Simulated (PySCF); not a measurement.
# C₄H₆F₂: NMR shifts at several levels of theory

How much do the NMR shifts of C₄H₆F₂ (`C/C=C\C(F)F`) depend on the level of theory, and what does each level cost?

Programs: PySCF 2.14.0, with density-fitted response routines of our own. Each step states its level of theory. These are calculated values for one molecule in the gas phase, unless marked as measured. Atoms count from 0, in the outputs and in this text.

**1. Starting geometry**

12 atoms, charge 0, multiplicity 1; geometry from: GFN2-xTB. The atoms were then displaced at random by about 0.01 Å, so the start is not that level's minimum.

Bonds of the start (Å): C0–C1 1.50, C1–C2 1.31, C2–C3 1.53, C3–F4 1.39, C3–F5 1.32, C0–H6 1.06, C0–H7 1.09, C0–H8 1.12, C1–H9 1.08, C2–H10 1.08, C3–H11 1.11.

**2. Relaxing the molecule at PBE0-D3(BJ)/def2-SVP**

The job: settings as JSON, then the geometry in Å.

```
{"job": {"xc": "PBE0", "basis": "def2-SVP", "d3": "d3bj", "grid": 1, "shake": 0.01, "kind": "geom"}, "charge": 0, "multiplicity": 1}
C     -1.417550    -0.426230     0.586330
C     -0.715600     0.781920     0.054400
C      0.528410     0.816430    -0.363210
C      1.504430    -0.360640    -0.356400
F      1.065670    -1.332300    -1.241460
F      2.710250     0.008260    -0.751580
H     -0.779460    -1.264910     0.698640
H     -2.223700    -0.660460    -0.112080
H     -1.898250    -0.155000     1.559940
H     -1.295140     1.694040     0.013920
H      0.983530     1.718210    -0.737260
H      1.577110    -0.847590     0.639720
```

Started as:

```sh
> OMP_NUM_THREADS=1 python probes_run.py task.json out
```

This one command runs all jobs of the session in turn.

What it wrote:

```text
step   0  E = -355.05485852  max force = 0.039739
step   1  E = -355.05841624  max force = 0.008187
step   2  E = -355.05892308  max force = 0.004628
step   3  E = -355.05902159  max force = 0.003406
step   4  E = -355.05933162  max force = 0.001703
step   5  E = -355.05928023  max force = 0.004043
step   6  E = -355.05937128  max force = 0.000332
step   7  E = -355.05938008  max force = 0.000317
optimisation converged
```

It took 33 s on 1 thread of Arm Neoverse V2, shared host; peak memory 0.47 GiB.

Along the way: (the energy doesn't fall at every step)

| step | energy from step 0 (eV) | largest force component (eV/Å) |
| --- | --- | --- |
| 0 | 0.0000 | 2.0435 |
| 1 | -0.0968 | 0.4210 |
| 2 | -0.1106 | 0.2380 |
| 3 | -0.1133 | 0.1751 |
| 4 | -0.1217 | 0.0876 |
| 5 | -0.1203 | 0.2079 |
| 6 | -0.1228 | 0.0171 |
| 7 | -0.1230 | 0.0163 |

Close pairs (by a distance rule), those that changed most:

| bond | before (Å) | after (Å) | change (Å) |
| --- | --- | --- | --- |
| C0–H6 | 1.060 | 1.098 | +0.039 |
| C2–C3 | 1.529 | 1.496 | -0.033 |
| C3–F5 | 1.321 | 1.351 | +0.030 |
| C3–F4 | 1.386 | 1.359 | -0.027 |
| C1–C2 | 1.313 | 1.336 | +0.023 |
| C0–H8 | 1.119 | 1.102 | -0.018 |
| C2–H10 | 1.077 | 1.094 | +0.017 |
| C1–H9 | 1.081 | 1.096 | +0.015 |

The final coordinates are the input of the step that follows.

| at the end point | value |
| --- | --- |
| point group (found at 0.08 Å tolerance) | C1 |
| rotational constants (GHz, main isotopes) | 6.976, 2.240, 1.867 |
| dipole moment (D) | 2.54 |

**3. Shielding tensors: PBE0/pcSseg-2**

The job: settings as JSON, then the geometry in Å.

```
{"job": {"kind": "nmr", "xc": "PBE0", "basis": "pcSseg-2", "pop": false}, "charge": 0, "multiplicity": 1}
C     -1.394041    -0.421697     0.670204
C     -0.631254     0.797402     0.273670
C      0.583210     0.831151    -0.281734
C      1.404939    -0.381836    -0.582708
F      0.862149    -1.103612    -1.597856
F      2.645550    -0.007431    -0.965651
H     -0.801367    -1.343980     0.601482
H     -2.270594    -0.549915     0.013054
H     -1.782879    -0.326487     1.696405
H     -1.136687     1.755977     0.439205
H      1.043892     1.782753    -0.562245
H      1.507920    -1.061927     0.282711
```

With the program's defaults for keys left out, this is: GIAO PBE0/pcSseg-2 NMR shielding, non-relativistic, gas phase.

What it wrote:

```text
coarse grid: 10240 points
cycle   1  E = -355.3771223729  dE =  6.526e-01  |g| = 7.108e-01  |ddm| = 2.293e+00
cycle   2  E = -355.3100230853  dE =  6.710e-02  |g| = 9.957e-01  |ddm| = 9.064e-01
cycle   3  E = -355.4616364262  dE = -1.516e-01  |g| = 8.247e-02  |ddm| = 5.244e-01
cycle   4  E = -355.4627176347  dE = -1.081e-03  |g| = 4.039e-02  |ddm| = 8.572e-02
cycle   5  E = -355.4630697587  dE = -3.521e-04  |g| = 1.231e-02  |ddm| = 3.671e-02
cycle   6  E = -355.4631033557  dE = -3.360e-05  |g| = 3.355e-03  |ddm| = 1.021e-02
cycle   7  E = -355.4631061072  dE = -2.752e-06  |g| = 2.418e-04  |ddm| = 2.190e-03
final grid: 100272 points
cycle   8  E = -355.4643219723  dE = -1.079e-04  |g| = 7.324e-03  |ddm| = 5.326e-02
cycle   9  E = -355.4643168640  dE =  5.108e-06  |g| = 9.221e-03  |ddm| = 1.148e-02
cycle  10  E = -355.4643340929  dE = -1.723e-05  |g| = 1.035e-03  |ddm| = 5.871e-03
cycle  11  E = -355.4643342431  dE = -1.502e-07  |g| = 3.488e-04  |ddm| = 1.079e-03
cycle  12  E = -355.4643342635  dE = -2.042e-08  |g| = 7.002e-05  |ddm| = 2.763e-04
cycle  13  E = -355.4643342642  dE = -7.250e-10  |g| = 3.903e-05  |ddm| = 7.544e-05
cycle  14  E = -355.4643342646  dE = -3.481e-10  |g| = 6.942e-06  |ddm| = 2.644e-05
converged SCF energy = -355.4643342646

GIAO shielding tensors (ppm)
atom      isotropic    diamagn.    paramagn.     s11        s22        s33       span
  0 C      166.565     240.316     -73.752    150.942    166.884    181.868     30.926
  1 C       35.739     255.040    -219.300    -88.673     34.991    160.900    249.573
  2 C       44.958     254.929    -209.971    -64.599     68.340    131.134    195.733
  3 C       65.634     236.757    -171.122     44.046     65.181     87.676     43.629
  4 F      289.987     470.777    -180.789    184.792    327.589    357.582    172.790
  5 F      314.409     464.326    -149.917    209.626    343.012    390.589    180.963
  6 H       29.185      30.785      -1.600     25.036     29.922     32.597      7.561
  7 H       29.446      28.429       1.017     26.140     26.849     35.348      9.208
  8 H       29.623      28.421       1.202     25.947     27.119     35.803      9.856
  9 H       25.030      30.709      -5.679     23.228     24.025     27.836      4.608
 10 H       25.291      31.229      -5.939     23.302     24.243     28.328      5.026
 11 H       24.764      29.618      -4.854     22.222     25.246     26.825      4.603
```

It took 37 s on 1 thread of Arm Neoverse V2, shared host; peak memory 1.1 GiB.

The references, computed at this level on geometries of the same kind, shield at (ppm): 1H TMS 31.25, 13C TMS 184.1, 19F CFCl3 175.8. Their shielding less the atom's gives the shift. The references are single molecules in the gas phase, so shifts against H2O, NH3, PH3, H3PO4 or CFCl3 are not on the usual liquid scales and can be off by tens of ppm. Atoms listed in one row are averaged.

| atoms | environment | σ (ppm) | δ (ppm) |
| --- | --- | --- | --- |
| C1 | alkene CH | 35.7 | 148.4 |
| C2 | alkene CH | 45.0 | 139.2 |
| C3 | allylic sp3 CH bonded to 2 F | 65.6 | 118.5 |
| C0 | allylic methyl carbon | 166.6 | 17.6 |
| H11 | hydrogen on an allylic sp3 CH bonded to 2 F | 24.76 | 6.48 |
| H9 | hydrogen on an alkene CH | 25.03 | 6.22 |
| H10 | hydrogen on an alkene CH | 25.29 | 5.95 |
| H6, H7, H8 | hydrogen on an allylic methyl carbon | 29.42 | 1.83 |
| F4, F5 | fluorine of a CF2 group | 302.2 | -126.4 |

**4. Nuclear shieldings: mPW1PW91/pcSseg-2**

The job, as its differences from that of step 3:

```diff
@@ -1,2 +1,2 @@
-{"job": {"kind": "nmr", "xc": "PBE0", "basis": "pcSseg-2", "pop": false}, "charge": 0, "multiplicity": 1}
+{"job": {"kind": "nmr", "xc": "mPW1PW91", "basis": "pcSseg-2", "pop": false}, "charge": 0, "multiplicity": 1}
 C     -1.394041    -0.421697     0.670204
```

With the program's defaults for keys left out, this is: GIAO mPW1PW91/pcSseg-2 NMR shielding, non-relativistic, gas phase.

What it wrote:

```text
coarse grid: 10240 points
cycle   1  E = -355.6708671038  dE =  6.531e-01  |g| = 7.298e-01  |ddm| = 2.283e+00
cycle   2  E = -355.5999967387  dE =  7.087e-02  |g| = 1.024e+00  |ddm| = 9.167e-01
cycle   3  E = -355.7590052112  dE = -1.590e-01  |g| = 8.357e-02  |ddm| = 5.354e-01
cycle   4  E = -355.7601294853  dE = -1.124e-03  |g| = 4.062e-02  |ddm| = 8.713e-02
cycle   5  E = -355.7604856070  dE = -3.561e-04  |g| = 1.262e-02  |ddm| = 3.676e-02
cycle   6  E = -355.7605212390  dE = -3.563e-05  |g| = 3.356e-03  |ddm| = 1.032e-02
cycle   7  E = -355.7605239943  dE = -2.755e-06  |g| = 2.457e-04  |ddm| = 2.171e-03
final grid: 100272 points
cycle   8  E = -355.7607658966  dE = -1.005e-04  |g| = 5.894e-03  |ddm| = 5.270e-02
cycle   9  E = -355.7607626659  dE =  3.231e-06  |g| = 7.414e-03  |ddm| = 8.841e-03
cycle  10  E = -355.7607735300  dE = -1.086e-05  |g| = 8.162e-04  |ddm| = 4.534e-03
cycle  11  E = -355.7607736183  dE = -8.833e-08  |g| = 3.227e-04  |ddm| = 9.034e-04
cycle  12  E = -355.7607736368  dE = -1.850e-08  |g| = 6.909e-05  |ddm| = 2.677e-04
cycle  13  E = -355.7607736376  dE = -7.557e-10  |g| = 3.620e-05  |ddm| = 7.176e-05
cycle  14  E = -355.7607736379  dE = -3.015e-10  |g| = 5.432e-06  |ddm| = 2.378e-05
converged SCF energy = -355.7607736379

GIAO shielding tensors (ppm)
atom      isotropic    diamagn.    paramagn.     s11        s22        s33       span
  0 C      165.816     240.722     -74.905    150.303    166.159    180.988     30.685
  1 C       35.098     254.812    -219.714    -89.621     34.626    160.290    249.911
  2 C       44.414     254.688    -210.274    -65.491     68.006    130.727    196.218
  3 C       65.008     237.020    -172.012     43.467     64.538     87.019     43.552
  4 F      290.986     470.969    -179.983    185.578    328.997    358.384    172.805
  5 F      315.319     464.612    -149.293    210.694    344.180    391.083    180.389
  6 H       29.239      30.874      -1.635     25.098     29.989     32.630      7.532
  7 H       29.498      28.452       1.046     26.214     26.912     35.367      9.153
  8 H       29.674      28.432       1.242     26.019     27.184     35.819      9.800
  9 H       25.101      30.704      -5.603     23.313     24.087     27.904      4.591
 10 H       25.357      31.237      -5.880     23.370     24.299     28.401      5.031
 11 H       24.825      29.616      -4.791     22.295     25.315     26.867      4.572
```

It took 36 s on 1 thread of Arm Neoverse V2, shared host; peak memory 1.1 GiB.

This run: δ C1 148.4, C2 139.1, C3 118.5, C0 17.7, H11 6.47, H9 6.19 ppm.

**5. Nuclear shieldings: WP04/pcSseg-2**

The job, as its differences from that of step 4:

```diff
@@ -1,2 +1,2 @@
-{"job": {"kind": "nmr", "xc": "mPW1PW91", "basis": "pcSseg-2", "pop": false}, "charge": 0, "multiplicity": 1}
+{"job": {"kind": "nmr", "xc": "WP04", "basis": "pcSseg-2", "pop": false}, "charge": 0, "multiplicity": 1}
 C     -1.394041    -0.421697     0.670204
```

Method: GIAO WP04/pcSseg-2 NMR shielding, non-relativistic, gas phase.

What it wrote:

```text
coarse grid: 10240 points
cycle   1  E = -362.9934621452  dE =  6.026e-01  |g| = 1.128e+00  |ddm| = 2.288e+00
cycle   2  E = -362.7260048139  dE =  2.675e-01  |g| = 1.744e+00  |ddm| = 1.565e+00
cycle   3  E = -363.1857273856  dE = -4.597e-01  |g| = 1.706e-01  |ddm| = 1.042e+00
cycle   4  E = -363.1908304906  dE = -5.103e-03  |g| = 7.404e-02  |ddm| = 1.718e-01
cycle   5  E = -363.1919066257  dE = -1.076e-03  |g| = 3.389e-02  |ddm| = 6.954e-02
cycle   6  E = -363.1921869474  dE = -2.803e-04  |g| = 6.497e-03  |ddm| = 2.443e-02
cycle   7  E = -363.1921970733  dE = -1.013e-05  |g| = 1.143e-03  |ddm| = 4.272e-03
cycle   8  E = -363.1921972729  dE = -1.996e-07  |g| = 4.596e-04  |ddm| = 9.300e-04
final grid: 100272 points
cycle   9  E = -363.1955136148  dE = -1.715e-04  |g| = 9.411e-03  |ddm| = 7.117e-02
cycle  10  E = -363.1954968546  dE =  1.676e-05  |g| = 1.362e-02  |ddm| = 1.356e-02
cycle  11  E = -363.1955317870  dE = -3.493e-05  |g| = 1.378e-03  |ddm| = 7.629e-03
cycle  12  E = -363.1955320487  dE = -2.617e-07  |g| = 5.205e-04  |ddm| = 1.288e-03
cycle  13  E = -363.1955320993  dE = -5.060e-08  |g| = 1.063e-04  |ddm| = 3.943e-04
cycle  14  E = -363.1955321007  dE = -1.361e-09  |g| = 6.892e-05  |ddm| = 1.116e-04
cycle  15  E = -363.1955321018  dE = -1.141e-09  |g| = 1.323e-05  |ddm| = 4.738e-05
cycle  16  E = -363.1955321018  dE = -4.013e-11  |g| = 2.219e-06  |ddm| = 1.021e-05
converged SCF energy = -363.1955321018

GIAO shielding tensors (ppm)
atom      isotropic    diamagn.    paramagn.     s11        s22        s33       span
  0 C      153.276     241.152     -87.876    138.225    153.363    168.240     30.014
  1 C       24.665     254.628    -229.963    -98.806     24.888    147.913    246.719
  2 C       35.364     254.524    -219.160    -73.754     58.965    120.881    194.636
  3 C       49.893     238.425    -188.532     27.574     49.804     72.301     44.726
  4 F      290.787     474.452    -183.664    180.972    341.982    349.408    168.435
  5 F      313.929     468.446    -154.516    207.399    352.109    382.280    174.881
  6 H       29.624      31.957      -2.333     25.723     30.435     32.713      6.991
  7 H       29.825      29.221       0.604     26.815     27.414     35.247      8.432
  8 H       29.997      29.059       0.939     26.623     27.695     35.674      9.051
  9 H       25.727      30.622      -4.895     24.082     24.634     28.464      4.382
 10 H       25.924      30.733      -4.809     23.982     24.825     28.964      4.982
 11 H       25.214      30.076      -4.861     22.874     25.710     27.059      4.185
```

It took 38 s on 1 thread of Arm Neoverse V2, shared host; peak memory 1.1 GiB.

Key values: δ C1 147.4, C2 136.7, C3 122.2, C0 18.8, H11 6.40, H9 5.88 ppm.

**6. Shielding tensors: B97-2/pcSseg-2**

The job, as its differences from that of step 5:

```diff
@@ -1,2 +1,2 @@
-{"job": {"kind": "nmr", "xc": "WP04", "basis": "pcSseg-2", "pop": false}, "charge": 0, "multiplicity": 1}
+{"job": {"kind": "nmr", "xc": "B97-2", "basis": "pcSseg-2", "pop": false}, "charge": 0, "multiplicity": 1}
 C     -1.394041    -0.421697     0.670204
```

Method: GIAO B97-2/pcSseg-2 NMR shielding, non-relativistic, gas phase.

What it wrote:

```text
coarse grid: 10240 points
cycle   1  E = -355.6370751183  dE =  6.322e-01  |g| = 7.555e-01  |ddm| = 2.294e+00
cycle   2  E = -355.5487827857  dE =  8.829e-02  |g| = 1.092e+00  |ddm| = 1.001e+00
cycle   3  E = -355.7304150889  dE = -1.816e-01  |g| = 8.918e-02  |ddm| = 6.014e-01
cycle   4  E = -355.7317567899  dE = -1.342e-03  |g| = 4.272e-02  |ddm| = 9.572e-02
cycle   5  E = -355.7321509305  dE = -3.941e-04  |g| = 1.416e-02  |ddm| = 3.911e-02
cycle   6  E = -355.7321975096  dE = -4.658e-05  |g| = 3.398e-03  |ddm| = 1.131e-02
cycle   7  E = -355.7322003472  dE = -2.838e-06  |g| = 2.911e-04  |ddm| = 2.210e-03
final grid: 100272 points
cycle   8  E = -355.7283272810  dE = -1.222e-04  |g| = 6.975e-03  |ddm| = 6.570e-02
cycle   9  E = -355.7283231205  dE =  4.160e-06  |g| = 8.765e-03  |ddm| = 9.550e-03
cycle  10  E = -355.7283336573  dE = -1.054e-05  |g| = 8.928e-04  |ddm| = 5.085e-03
cycle  11  E = -355.7283337796  dE = -1.223e-07  |g| = 3.888e-04  |ddm| = 9.565e-04
cycle  12  E = -355.7283338127  dE = -3.306e-08  |g| = 1.367e-04  |ddm| = 4.042e-04
cycle  13  E = -355.7283338172  dE = -4.484e-09  |g| = 2.715e-05  |ddm| = 1.012e-04
cycle  14  E = -355.7283338173  dE = -1.685e-10  |g| = 4.379e-06  |ddm| = 2.080e-05
converged SCF energy = -355.7283338173

GIAO shielding tensors (ppm)
atom      isotropic    diamagn.    paramagn.     s11        s22        s33       span
  0 C      165.639     240.994     -75.355    150.456    165.823    180.640     30.184
  1 C       38.308     255.487    -217.179    -82.886     38.195    159.616    242.501
  2 C       47.387     255.317    -207.930    -59.524     70.505    131.180    190.704
  3 C       66.032     237.228    -171.196     44.461     65.755     87.880     43.419
  4 F      291.532     471.430    -179.898    187.472    330.356    356.767    169.295
  5 F      315.582     464.870    -149.288    212.241    345.088    389.417    177.176
  6 H       29.299      31.124      -1.825     25.200     30.057     32.639      7.439
  7 H       29.552      28.535       1.017     26.293     27.009     35.354      9.061
  8 H       29.728      28.452       1.276     26.111     27.268     35.804      9.693
  9 H       25.210      30.858      -5.647     23.434     24.263     27.934      4.500
 10 H       25.456      31.338      -5.881     23.504     24.427     28.438      4.934
 11 H       24.879      29.789      -4.910     22.370     25.346     26.920      4.550
```

It took 36 s on 1 thread of Arm Neoverse V2, shared host; peak memory 1.1 GiB.

Key values: δ C1 145.2, C2 136.1, C3 117.4, C0 17.8, H11 6.48, H9 6.15 ppm.

**7. Shielding tensors: BHandHLYP/pcSseg-2**

The job, as its differences from that of step 6:

```diff
@@ -1,2 +1,2 @@
-{"job": {"kind": "nmr", "xc": "B97-2", "basis": "pcSseg-2", "pop": false}, "charge": 0, "multiplicity": 1}
+{"job": {"kind": "nmr", "xc": "BHandHLYP", "basis": "pcSseg-2", "pop": false}, "charge": 0, "multiplicity": 1}
 C     -1.394041    -0.421697     0.670204
```

Method: GIAO BHandHLYP/pcSseg-2 NMR shielding, non-relativistic, gas phase.

What it wrote:

```text
coarse grid: 10240 points
cycle   1  E = -355.5754102738  dE =  7.723e-01  |g| = 7.281e-01  |ddm| = 2.278e+00
cycle   2  E = -355.5756410746  dE = -2.308e-04  |g| = 7.966e-01  |ddm| = 7.165e-01
cycle   3  E = -355.6682626057  dE = -9.262e-02  |g| = 5.699e-02  |ddm| = 3.603e-01
cycle   4  E = -355.6687312820  dE = -4.687e-04  |g| = 3.140e-02  |ddm| = 5.311e-02
cycle   5  E = -355.6689468280  dE = -2.155e-04  |g| = 7.188e-03  |ddm| = 2.842e-02
cycle   6  E = -355.6689575751  dE = -1.075e-05  |g| = 2.224e-03  |ddm| = 6.940e-03
cycle   7  E = -355.6689588011  dE = -1.226e-06  |g| = 3.543e-04  |ddm| = 1.755e-03
final grid: 100272 points
cycle   8  E = -355.6712987617  dE = -4.012e-05  |g| = 3.554e-03  |ddm| = 3.151e-02
cycle   9  E = -355.6712990567  dE = -2.950e-07  |g| = 3.468e-03  |ddm| = 4.476e-03
cycle  10  E = -355.6713011282  dE = -2.072e-06  |g| = 3.172e-04  |ddm| = 1.993e-03
cycle  11  E = -355.6713011399  dE = -1.166e-08  |g| = 1.483e-04  |ddm| = 3.439e-04
cycle  12  E = -355.6713011444  dE = -4.529e-09  |g| = 1.546e-05  |ddm| = 1.305e-04
cycle  13  E = -355.6713011445  dE = -5.355e-11  |g| = 3.654e-06  |ddm| = 2.133e-05
converged SCF energy = -355.6713011445

GIAO shielding tensors (ppm)
atom      isotropic    diamagn.    paramagn.     s11        s22        s33       span
  0 C      167.472     236.737     -69.266    153.057    167.314    182.043     28.986
  1 C       34.490     253.576    -219.086    -96.953     38.624    161.799    258.752
  2 C       45.502     253.025    -207.523    -69.927     73.470    132.962    202.890
  3 C       70.077     234.850    -164.773     51.490     68.150     90.591     39.101
  4 F      303.220     470.907    -167.687    197.699    344.014    367.946    170.247
  5 F      326.776     465.295    -138.519    222.047    356.971    401.309    179.262
  6 H       29.394      30.382      -0.988     25.187     30.141     32.854      7.667
  7 H       29.638      28.481       1.157     26.302     27.017     35.595      9.293
  8 H       29.823      28.600       1.223     26.106     27.289     36.075      9.969
  9 H       25.281      30.885      -5.604     23.395     24.229     28.218      4.823
 10 H       25.588      31.180      -5.591     23.518     24.473     28.773      5.256
 11 H       25.158      29.486      -4.328     22.602     25.559     27.311      4.709
```

It took 34 s on 1 thread of Arm Neoverse V2, shared host; peak memory 1.1 GiB.

This run: δ C1 149.8, C2 138.8, C3 114.2, C0 16.8, H11 6.29, H9 6.17 ppm.

**8. Shielding tensors: CAM-B3LYP/pcSseg-2**

The job, as its differences from that of step 7:

```diff
@@ -1,2 +1,2 @@
-{"job": {"kind": "nmr", "xc": "BHandHLYP", "basis": "pcSseg-2", "pop": false}, "charge": 0, "multiplicity": 1}
+{"job": {"kind": "nmr", "xc": "CAM-B3LYP", "basis": "pcSseg-2", "pop": false}, "charge": 0, "multiplicity": 1}
 C     -1.394041    -0.421697     0.670204
```

Level: GIAO CAM-B3LYP/pcSseg-2 NMR shielding, non-relativistic, gas phase.

What it wrote:

```text
coarse grid: 10240 points
cycle   1  E = -355.6166080826  dE =  7.591e-01  |g| = 7.629e-01  |ddm| = 2.262e+00
cycle   2  E = -355.5841492213  dE =  3.246e-02  |g| = 9.580e-01  |ddm| = 8.035e-01
cycle   3  E = -355.7143333680  dE = -1.302e-01  |g| = 6.326e-02  |ddm| = 4.262e-01
cycle   4  E = -355.7149495128  dE = -6.161e-04  |g| = 2.909e-02  |ddm| = 5.454e-02
cycle   5  E = -355.7151283103  dE = -1.788e-04  |g| = 6.845e-03  |ddm| = 2.774e-02
cycle   6  E = -355.7151369415  dE = -8.631e-06  |g| = 2.696e-03  |ddm| = 6.958e-03
final grid: 100272 points
cycle   7  E = -355.7178247415  dE = -6.754e-05  |g| = 4.944e-03  |ddm| = 3.298e-02
cycle   8  E = -355.7178227663  dE =  1.975e-06  |g| = 6.013e-03  |ddm| = 7.298e-03
cycle   9  E = -355.7178293819  dE = -6.616e-06  |g| = 4.744e-04  |ddm| = 3.806e-03
cycle  10  E = -355.7178294161  dE = -3.423e-08  |g| = 2.109e-04  |ddm| = 5.228e-04
cycle  11  E = -355.7178294263  dE = -1.020e-08  |g| = 3.518e-05  |ddm| = 1.812e-04
cycle  12  E = -355.7178294265  dE = -2.216e-10  |g| = 1.463e-05  |ddm| = 3.955e-05
converged SCF energy = -355.7178294265

GIAO shielding tensors (ppm)
atom      isotropic    diamagn.    paramagn.     s11        s22        s33       span
  0 C      165.873     236.099     -70.226    150.843    165.530    181.247     30.404
  1 C       31.186     252.799    -221.613    -98.668     32.550    159.676    258.344
  2 C       40.898     252.639    -211.741    -72.596     67.056    128.235    200.831
  3 C       62.337     234.706    -172.369     41.196     61.262     84.552     43.356
  4 F      291.744     471.321    -179.576    185.702    329.623    359.908    174.206
  5 F      314.747     465.147    -150.399    208.980    343.872    391.390    182.410
  6 H       29.277      30.059      -0.782     25.156     30.019     32.655      7.500
  7 H       29.537      28.534       1.003     26.278     26.971     35.361      9.083
  8 H       29.716      28.754       0.962     26.062     27.252     35.834      9.772
  9 H       25.135      30.734      -5.599     23.369     24.024     28.011      4.642
 10 H       25.423      31.195      -5.773     23.389     24.353     28.526      5.138
 11 H       24.844      29.360      -4.516     22.311     25.360     26.861      4.550
```

Wall time 46 s (1 thread of Arm Neoverse V2, shared host); peak memory 1.4 GiB.

Key values: δ C1 151.4, C2 141.7, C3 120.2, C0 16.7, H11 6.49, H9 6.20 ppm.

(Part 1 of 2 ends here.)
